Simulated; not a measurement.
Input file for the program: R-PBE/def2-TZVPPD on CH4 (SMILES C) with ghost functions, monomers drawn apart or pushed together. Files ending in .json are basis or fitting sets from the Basis Set Exchange.

Input:
```yaml
crystal:
  periodic: [false, false, false]
  atoms:
    - {symbol: C, position_ang: [0.04923857, -0.11821289, -0.08035271]}
    - {symbol: H, position_ang: [-0.18798148, 0.90473633, 0.20852291]}
    - {symbol: H, position_ang: [1.02349754, -0.39274876, 0.32162086]}
    - {symbol: H, position_ang: [-0.70970760, -0.79264067, 0.31376523]}
    - {symbol: H, position_ang: [0.07115905, -0.19236641, -1.16675698]}
basis:
  gaussian:
    orbitals: def2-TZVPPD.json
    ghost_atoms:
      - {symbol: Si, position_ang: [-0.03892167, 0.09399661, 3.30293699]}
      - {symbol: H, position_ang: [0.66717835, 1.27379102, 2.75608153]}
      - {symbol: H, position_ang: [-0.07601722, 0.18411594, 4.78049273]}
      - {symbol: H, position_ang: [0.67470344, -1.13915648, 2.90346428]}
      - {symbol: H, position_ang: [-1.42202992, 0.05768959, 2.77810631]}
hamiltonian:
  xc: {name: PBE}
scf: {lower_state_search: off}
```

Program output:

```
Functional definition: PBE
[...]
these checks for a lower state are left out or cut short: stability, starts, cluster_reference, orbital_swaps, neighbouring_geometries, increment
integrals: 0.10 GiB planned
920 factors; their error is unknown
mean field: 0.86 GiB planned
mean field evaluation 1: about -1093.6205 eV, gradient 5.8e1 eV
mean field evaluation 2: about -1085.3621 eV, gradient 7.3e1 eV
mean field evaluation 4: about -1101.1077 eV, gradient 2.4e-1 eV
mean field evaluation 8: about -1101.0907 eV, gradient 4.3e-1 eV
mean field evaluation 16: about -1101.0909 eV, gradient 7.9e-7 eV
mean field -1101.09092534 eV, -40.4643451600 hartree, gradient 7.9e-7 eV, S^2 0.000000; 0 other end points of the search recorded, 0 dependent functions left out
reference -1101.09095936 eV, -40.4643464104 hartree; 5, 5 occupied and 216, 216 virtual orbitals, 920 factors
Total energy: -1101.09095936 eV, -40.4643464104 hartree
Checks for a lower state left out: stability, starts, cluster_reference, orbital_swaps, neighbouring_geometries, increment
```

Self-consistency was reached.

Cost: very roughly 3 core-seconds.
